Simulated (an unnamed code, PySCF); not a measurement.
Pair of molecules: HF (SMILES F) (first 2 atoms) with HF (SMILES F); geometry from B3LYP-D3(BJ)/def2-TZVP, rigid monomers moved along the line of their centres of mass till F1···H4 is 3.25 Å.
(charge 0, multiplicity 1):
```xyz
4

F     -0.002    -0.046     0.241
H     -0.531    -0.702    -0.147
F     -0.199    -0.469     4.374
H     -0.054    -0.247     3.480
```

Interaction energies are E(AB) − E(A) − E(B) at the monomers' geometry in the complex; basis-set methods are counterpoise corrected.

Cores are frozen in the correlated methods. CBS(a, b) extrapolates the correlation energy as X⁻³ and adds the Hartree–Fock energy of set b.

Programs: unnamed code (Gaussian basis) for Hartree–Fock, density functionals and correlated methods; PySCF for the dispersion terms.

PBE/def2-TZVPPD gives -54.3 meV for the interaction energy.

Task: Where do these levels fall relative to PBE: PBE-D3(BJ)/def2-TZVPPD, r2SCAN/def2-TZVPPD, PBE0/def2-TZVPPD, wB97M-V/def2-TZVPPD, MP2/CBS(aug-cc-pVTZ, aug-cc-pVQZ), CCSD(T)/CBS(aug-cc-pVTZ, aug-cc-pVQZ).

Result: PBE-D3(BJ)/def2-TZVPPD -3.3; r2SCAN/def2-TZVPPD 0.0; PBE0/def2-TZVPPD -0.3; wB97M-V/def2-TZVPPD -1.2; MP2/CBS(aug-cc-pVTZ, aug-cc-pVQZ) -1.6; CCSD(T)/CBS(aug-cc-pVTZ, aug-cc-pVQZ) -1.7 meV. 1 of 6 lie above PBE; the widest gap is to PBE-D3(BJ)/def2-TZVPPD.

The unnamed code is a first-principles code.
